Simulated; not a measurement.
in.yaml

```yaml
crystal:
  periodic: [false, false, false]
  atoms:
    - {symbol: Si, position_ang: [0.000000, 0.032451, 1.129510]}
    - {symbol: Si, position_ang: [0.000000, -0.081251, -1.258412]}
    - {symbol: H, position_ang: [0.000000, 1.366573, 1.790713]}
    - {symbol: H, position_ang: [1.197704, -0.720972, 1.609075]}
    - {symbol: H, position_ang: [-1.197704, -0.720972, 1.609075]}
    - {symbol: H, position_ang: [0.000000, 1.435141, -1.417119]}
basis:
  gaussian: {orbitals: cc-pVDZ}
magnetization: {spin_polarized: true, initial_magnetization: 0}
correlation: {method: ccsd_t, electrons: valence}
scf: {lower_state_search: full}
output: {forces: true}
```

```sh
$ dft run in.yaml --threads 1 --pin off --events-out ev --progress --plain --max-ram 2393MiB
```

Output:

```
539 factors; integrals over basis functions are off by at most 1.3e-3 eV
mean field evaluation 1: about -15784.8396 eV, gradient 7.9e0 eV
mean field evaluation 2: about -15784.8423 eV, gradient 7.9e0 eV
mean field evaluation 4: about -15785.7080 eV, gradient 5.6e-1 eV
mean field evaluation 8: about -15785.7138 eV, gradient 4.4e-4 eV
mean field evaluation 16: about -15785.8328 eV, gradient 7.7e-3 eV
mean field evaluation 32: about -15785.7138 eV, gradient 2.1e-5 eV
mean field evaluation 64: about -15781.5588 eV, gradient 1.6e1 eV
mean field evaluation 96: about -15784.8669 eV, gradient 1.5e0 eV
mean field evaluation 128: about -15783.1168 eV, gradient 6.2e0 eV
mean field evaluation 160: about -15784.7214 eV, gradient 1.4e-3 eV
mean field -15785.83282554 eV, -580.1186563167 hartree, gradient 1.2e-6 eV, S^2 0.453599; 9 other end points of the search recorded, 0 dependent functions left out
determinant -15785.83282554 eV, -580.1186563167 hartree, with singles and doubles -15792.07353179 eV, -580.3479980414 hartree
determinant -15784.72139659 eV, -580.0778120563 hartree, with singles and doubles -15790.80613004 eV, -580.3014218861 hartree
determinant -15782.58222241 eV, -579.9991988551 hartree, with singles and doubles -15788.74354839 eV, -580.2256234086 hartree
determinant -15785.71377693 eV, -580.1142813612 hartree, with singles and doubles -15792.12978782 eV, -580.3500654122 hartree
10 core orbitals not correlated: weight in the atoms' cores, before any rotation towards them, 1.000 or more for the frozen orbitals, at most 0.000 for the correlated occupied ones
reference -15785.83282554 eV, -580.1186563167 hartree; 6, 6 occupied and 40, 40 virtual orbitals, 539 factors
second order -4.83140632 eV of doubles, -0.00000000 eV of singles
cycle   1  -6.24430985 eV  change   -3.6e-3 eV  update   1.0e-2
cycle   2  -6.25017265 eV  change   -5.9e-3 eV  update   7.8e-3
cycle   3  -6.25572421 eV  change   -5.6e-3 eV  update   6.1e-3
cycle   4  -6.26283434 eV  change   -7.1e-3 eV  update   4.7e-3
cycle   5  -6.27676521 eV  change   -1.4e-2 eV  update   3.2e-3
cycle   6  -6.28322383 eV  change   -6.5e-3 eV  update   1.2e-3
cycle   7  -6.28455526 eV  change   -1.3e-3 eV  update   5.5e-4
cycle   8  -6.28384484 eV  change    7.1e-4 eV  update   2.9e-4
cycle   9  -6.28382840 eV  change    1.6e-5 eV  update   1.3e-4
cycle  10  -6.28396310 eV  change   -1.3e-4 eV  update   5.9e-5
cycle  11  -6.28401575 eV  change   -5.3e-5 eV  update   2.3e-5
cycle  12  -6.28402495 eV  change   -9.2e-6 eV  update   1.1e-5
cycle  13  -6.28402451 eV  change    4.4e-7 eV  update   4.2e-6
cycle  14  -6.28402563 eV  change   -1.1e-6 eV  update   1.9e-6
cycle  15  -6.28402682 eV  change   -1.2e-6 eV  update   8.1e-7
cycle  16  -6.28402691 eV  change   -9.2e-8 eV  update   3.4e-7
perturbative correction -0.16849548 eV, -0.0061920946 hartree
the calculation of the forces begins
Total energy: -15792.28534793 eV, -580.3557821409 hartree
Atom 0 at     0.000000     0.032451     1.129510 Å, force     0.000000    -0.034958     0.232330 eV/Å
Atom 1 at     0.000000    -0.081251    -1.258412 Å, force    -0.000000    -0.101663    -0.330606 eV/Å
Atom 2 at     0.000000     1.366573     1.790713 Å, force     0.000000     0.106504     0.038501 eV/Å
Atom 3 at     1.197704    -0.720972     1.609075 Å, force     0.095523    -0.050741     0.056449 eV/Å
Atom 4 at    -1.197704    -0.720972     1.609075 Å, force    -0.095523    -0.050741     0.056449 eV/Å
Atom 5 at     0.000000     1.435141    -1.417119 Å, force     0.000000     0.131599    -0.053123 eV/Å
Dipole moment:     0.000000     0.054346    -0.068026 e Å
```

Forces (eV/Å):
```
Si   0.000 -0.035  0.232
Si   0.000 -0.102 -0.331
H    0.000  0.107  0.039
H    0.096 -0.051  0.056
H   -0.096 -0.051  0.056
H    0.000  0.132 -0.053
```

Ran on 1 thread of Arm Neoverse V2, shared host: 8 s wall, 0.2 GiB peak host memory.
